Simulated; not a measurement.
# A workflow on Si2H6O (disiloxane), part 2 of 2

**5. SiH3: a structure relaxation at U-wB97X-V/def2-SVP (paw set gaussian, start density atoms) (run 4)**

Contents of input.yaml:

```yaml
crystal:
  periodic: [false, false, false]
  atoms:
    - {symbol: Si, position_ang: [0.775570, -1.038810, 0.881750]}
    - {symbol: H, position_ang: [2.224270, -1.343130, 0.800010]}
    - {symbol: H, position_ang: [-0.009310, -2.275600, 0.628780]}
    - {symbol: H, position_ang: [0.448290, -0.527870, 2.238910]}
basis:
  gaussian:
    orbitals: def2-SVP
magnetization:
  spin_polarized: true
  initial_magnetization: 1
hamiltonian:
  xc: {name: wB97X-V}
relax: {}
```

Run with:

```console
$ dft run input.yaml --threads 1 --pin off --max-ram 3480MiB --events-out events.jsonl --progress --plain --runs-dir runs
```

Standard output, shortened:

```text
Warning: RAYON_NUM_THREADS=1 ignored (pool sized by the plan → 1); use --threads N
[...]
Functional definition: wB97X-V
  name "wB97X-V"
[...]
      + integral(e_c_pw_opposite_spin*poly(b97_u_opposite, cos0, cos1)) + vv10(b, c)
338 factors; integrals over basis functions are off by at most 1.6e-4 eV
150 factors; integrals over basis functions are off by at most 9.0e-7 eV
[...]
mean field -7920.74178248 eV, -291.0818916344 hartree, gradient 7.8e-5 eV, S^2 0.751095; 0 other end points of the search recorded, 0 dependent functions left out
[...]
reference -7920.74178176 eV, -291.0818916079 hartree; 9, 8 occupied and 24, 25 virtual orbitals, 338 factors
relax step   1: F+E_penalty+E_count = -7920.74178248 eV  Δ(F+E_penalty+E_count) = +0.000e0 eV  max|allowed force component| = 2.172e-1 eV/Å  Δτ_max = 0.0000 Å  (21 SCF iters, accepted)
[...]
relax step   4: F+E_penalty+E_count = -7920.75075511 eV  Δ(F+E_penalty+E_count) = -3.827e-4 eV  max|allowed force component| = 4.143e-3 eV/Å  Δτ_max = 0.0062 Å  (21 SCF iters, accepted)
338 factors; integrals over basis functions are off by at most 1.6e-4 eV
150 factors; integrals over basis functions are off by at most 9.1e-7 eV
[...]
mean field -7920.75075511 eV, -291.0822213728 hartree, gradient 1.6e-5 eV, S^2 0.751195; 1 other end points of the search recorded, 0 dependent functions left out
[...]
reference -7920.75075440 eV, -291.0822213463 hartree; 9, 8 occupied and 24, 25 virtual orbitals, 338 factors
Total energy: -7920.75075440 eV, -291.0822213463 hartree
Atom 0 at     0.779098    -1.060003     0.903724 Å, force     0.000809    -0.002232     0.002209 eV/Å
Atom 1 at     2.241312    -1.336046     0.787638 Å, force    -0.004143     0.000641     0.000480 eV/Å
Atom 2 at    -0.023628    -2.283620     0.610115 Å, force     0.002438     0.003744     0.001375 eV/Å
Atom 3 at     0.442039    -0.505741     2.247972 Å, force     0.000895    -0.002153    -0.004064 eV/Å
Dipole moment:    -0.002288     0.006623    -0.006539 e Å
```

Wall time 6.3 s (1 thread of Intel Xeon 6975P-C (Granite Rapids), shared host); peak memory 0.14 GiB.

Step by step:

| step | energy from the first frame kept (eV) | largest force (eV/Å) |
| --- | --- | --- |
| 1 | 0.0000 | 0.2342 |
| 2 | -0.0081 | 0.0752 |
| 3 | -0.0086 | 0.0886 |
| 4 | -0.0090 | 0.0047 |

After the run. Bond lengths: Si1–H2 1.493 Å, Si1–H3 1.493 Å, Si1–H4 1.493 Å. Angles: H2–Si1–H3 111.1°, H2–Si1–H4 111.1°, H3–Si1–H4 111.1°.

**6. SiH3O: a geometry optimisation at U-wB97X-V/def2-SVP (paw set gaussian, start density atoms) (run 5)**

Contents of run.yaml:

```yaml
crystal:
  periodic: [false, false, false]
  atoms:
    - {symbol: Si, position_ang: [-0.710290, 1.052660, -0.919520]}
    - {symbol: O, position_ang: [0.425550, 0.090990, -0.245380]}
    - {symbol: H, position_ang: [-1.787270, 0.226580, -1.525660]}
    - {symbol: H, position_ang: [-0.060640, 1.872420, -1.970220]}
    - {symbol: H, position_ang: [-1.306170, 1.942760, 0.111330]}
basis:
  gaussian: {orbitals: def2-SVP}
magnetization: {spin_polarized: true, initial_magnetization: 1}
hamiltonian: {xc: {name: wB97X-V}}
relax: {}
```

Run with:

```console
$ dft run run.yaml --threads 1 --pin off --max-ram 3480MiB --events-out events.jsonl --progress --plain --runs-dir runs
```

Standard output, shortened:

```text
Warning: RAYON_NUM_THREADS=1 ignored (pool sized by the plan → 1); use --threads N
[...]
[... 2 set-up lines as earlier in the session ...]
[...]
      + integral(e_c_pw_opposite_spin*poly(b97_u_opposite, cos0, cos1)) + vv10(b, c)
476 factors; integrals over basis functions are off by at most 3.6e-4 eV
180 factors; integrals over basis functions are off by at most 5.8e-7 eV
[...]
mean field -9965.44907717 eV, -366.2234987622 hartree, gradient 3.8e-8 eV, S^2 0.753659; 2 other end points of the search recorded, 0 dependent functions left out
[...]
reference -9965.44907591 eV, -366.2234987159 hartree; 13, 12 occupied and 34, 35 virtual orbitals, 476 factors
relax step   1: F+E_penalty+E_count = -9965.44907717 eV  Δ(F+E_penalty+E_count) = +0.000e0 eV  max|allowed force component| = 1.563e0 eV/Å  Δτ_max = 0.0000 Å  (173 SCF iters, accepted)
[...]
476 factors; integrals over basis functions are off by at most 3.9e-4 eV
180 factors; integrals over basis functions are off by at most 5.9e-7 eV
[...]
mean field -9965.51989319 eV, -366.2261012027 hartree, gradient 3.7e-6 eV, S^2 0.753494; 3 other end points of the search recorded, 0 dependent functions left out
[...]
reference -9965.51989193 eV, -366.2261011565 hartree; 13, 12 occupied and 34, 35 virtual orbitals, 476 factors
Total energy: -9965.51989193 eV, -366.2261011565 hartree
Atom 0 at    -0.748906     1.052786    -0.908370 Å, force    -0.008260     0.005793    -0.003703 eV/Å
Atom 1 at     0.489626     0.100152    -0.273772 Å, force     0.008609    -0.005360     0.003135 eV/Å
Atom 2 at    -1.821915     0.230897    -1.534345 Å, force    -0.001019    -0.001233    -0.001396 eV/Å
Atom 3 at    -0.020823     1.840761    -1.948585 Å, force     0.000860    -0.000814     0.000596 eV/Å
Atom 4 at    -1.336802     1.960814     0.115621 Å, force    -0.000190     0.001615     0.001367 eV/Å
Dipole moment:    -0.256378     0.189753    -0.123558 e Å
```

Wall time 29 s (1 thread of Intel Xeon 6975P-C (Granite Rapids), shared host); peak memory 0.19 GiB.

The path in brief:

| step | energy from the first frame kept (eV) | largest force (eV/Å) |
| --- | --- | --- |
| 1 | 0.0000 | 1.7783 |
| 2 | -0.0550 | 0.9167 |
| 3 | -0.0694 | 0.0865 |
| 4 | -0.0707 | 0.0439 |
| 5 | -0.0708 | 0.0107 |

After the run. Bond lengths: Si1–O2 1.686 Å, Si1–H3 1.490 Å, Si1–H4 1.494 Å, Si1–H5 1.490 Å. Angles: O2–Si1–H3 112.1°, O2–Si1–H4 101.7°, O2–Si1–H5 112.1°, H3–Si1–H4 110.5°, H3–Si1–H5 109.9°, H4–Si1–H5 110.5°.

**7. Si2H5O: a structure relaxation at U-wB97X-V/def2-SVP (paw set gaussian, start density atoms) (run 6)**

Contents of job.yaml:

```yaml
basis:
  gaussian: {orbitals: def2-SVP}
crystal:
  periodic: [false, false, false]
  atoms:
    - {symbol: Si, position_ang: [-0.710290, 1.052660, -0.919520]}
    - {symbol: O, position_ang: [0.425550, 0.090990, -0.245380]}
    - {symbol: Si, position_ang: [0.775570, -1.038810, 0.881750]}
    - {symbol: H, position_ang: [-1.787270, 0.226580, -1.525660]}
    - {symbol: H, position_ang: [-0.060640, 1.872420, -1.970220]}
    - {symbol: H, position_ang: [-1.306170, 1.942760, 0.111330]}
    - {symbol: H, position_ang: [2.224270, -1.343130, 0.800010]}
    - {symbol: H, position_ang: [-0.009310, -2.275600, 0.628780]}
magnetization: {spin_polarized: true, initial_magnetization: 1}
hamiltonian: {xc: {name: wB97X-V}}
relax: {}
```

Run with:

```console
$ dft run job.yaml --threads 1 --pin off --max-ram 3480MiB --events-out events.jsonl --progress --plain --runs-dir runs
```

Standard output, shortened:

```text
Warning: RAYON_NUM_THREADS=1 ignored (pool sized by the plan → 1); use --threads N
[...]
[... 2 set-up lines as earlier in the session ...]
[...]
      + integral(e_c_pw_opposite_spin*poly(b97_u_opposite, cos0, cos1)) + vv10(b, c)
759 factors; integrals over basis functions are off by at most 3.2e-4 eV
309 factors; integrals over basis functions are off by at most 6.2e-7 eV
[...]
mean field -17874.01158725 eV, -656.8578103914 hartree, gradient 2.3e-5 eV, S^2 0.751205; 0 other end points of the search recorded, 0 dependent functions left out
[...]
reference -17874.01158588 eV, -656.8578103410 hartree; 21, 20 occupied and 54, 55 virtual orbitals, 759 factors
relax step   1: F+E_penalty+E_count = -17874.01158725 eV  Δ(F+E_penalty+E_count) = +0.000e0 eV  max|allowed force component| = 6.895e-1 eV/Å  Δτ_max = 0.0000 Å  (26 SCF iters, accepted)
[...]
reference -17874.04407587 eV, -656.8590043261 hartree; 21, 20 occupied and 54, 55 virtual orbitals, 759 factors
Total energy: -17874.04407587 eV, -656.8590043261 hartree
Atom 0 at    -0.722369     1.070114    -0.931491 Å, force    -0.004282    -0.002759     0.001384 eV/Å
Atom 1 at     0.428267     0.088329    -0.243490 Å, force     0.009443    -0.002514    -0.001197 eV/Å
Atom 2 at     0.791732    -1.062105     0.898980 Å, force    -0.007523     0.001659     0.004576 eV/Å
Atom 3 at    -1.804147     0.242753    -1.541558 Å, force    -0.001322     0.002053     0.001507 eV/Å
Atom 4 at    -0.071646     1.893261    -1.985578 Å, force     0.002961    -0.000379     0.001614 eV/Å
Atom 5 at    -1.318778     1.963167     0.104052 Å, force    -0.000360    -0.000896    -0.002169 eV/Å
Atom 6 at     2.254363    -1.360541     0.816095 Å, force    -0.005024     0.000818    -0.004996 eV/Å
Atom 7 at    -0.005711    -2.307107     0.644080 Å, force     0.006106     0.002017    -0.000719 eV/Å
Dipole moment:    -0.085991     0.009161     0.027932 e Å
```

Run time: 32 s. Hardware: 1 thread of Intel Xeon 6975P-C (Granite Rapids), shared host; peak memory 0.32 GiB.

The path in brief:

| step | energy from the first frame kept (eV) | largest force (eV/Å) |
| --- | --- | --- |
| 1 | 0.0000 | 0.8806 |
| 2 | -0.0247 | 0.5051 |
| 3 | -0.0323 | 0.0544 |
| 4 | -0.0325 | 0.0098 |

After the run. Bond lengths: Si1–O2 1.662 Å, O2–Si3 1.662 Å, Si1–H4 1.492 Å, Si1–H5 1.487 Å, Si1–H6 1.492 Å, Si3–H7 1.495 Å, Si3–H8 1.500 Å. Angles: Si1–O2–Si3 147.7°, O2–Si1–H4 110.1°, O2–Si1–H5 108.5°, O2–Si1–H6 110.1°, O2–Si3–H7 108.3°, O2–Si3–H8 110.0°, H4–Si1–H5 109.5°, H4–Si1–H6 109.0°, H5–Si1–H6 109.6°, H7–Si3–H8 110.2°.

**8. Results**

The summary covers parts 1 to 2.

| quantity | value |
| --- | --- |
| run 1, wB97X-V/def2-SVP: total energy at the end | -657.51352 Eh |
| run 1, wB97X-V/def2-SVP: dipole moment | 0.38 D |
| doublet cation: total energy at the end | -657.12245 Eh |
| doublet cation: ⟨S²⟩ | 0.757 |
| doublet anion: total energy at the end | -657.45898 Eh |
| doublet anion: ⟨S²⟩ | 0.752 |
| SiH3: total energy at the end | -291.08222 Eh |
| SiH3: dipole moment | 0.05 D |
| SiH3: ⟨S²⟩ | 0.751 |
| SiH3O: total energy at the end | -366.22610 Eh |
| SiH3O: dipole moment | 1.64 D |
| SiH3O: ⟨S²⟩ | 0.753 |
| Si2H5O: total energy at the end | -656.85900 Eh |
| Si2H5O: dipole moment | 0.44 D |
| Si2H5O: ⟨S²⟩ | 0.751 |
| adiabatic electron affinity (to the doublet anion, no zero-point term) | -1.484 eV |
| adiabatic ionisation energy (to the doublet cation, no zero-point term) | 10.642 eV |

The adiabatic electron affinity (to the doublet anion, no zero-point term) is −1.48 eV (−34 kcal/mol). A negative value puts this state of the anion above the relaxed parent: the electron is not bound at this level, and such a value depends on the basis. The adiabatic ionisation energy (to the doublet cation, no zero-point term) is 10.64 eV (1027 kJ/mol). The optimisation (run 1, wB97X-V/def2-SVP) took 3 steps and changed the energy by -0.025 eV. The optimisation (doublet cation) took 15 steps and changed the energy by -0.518 eV. The optimisation (doublet anion) took 11 steps and changed the energy by -0.996 eV.
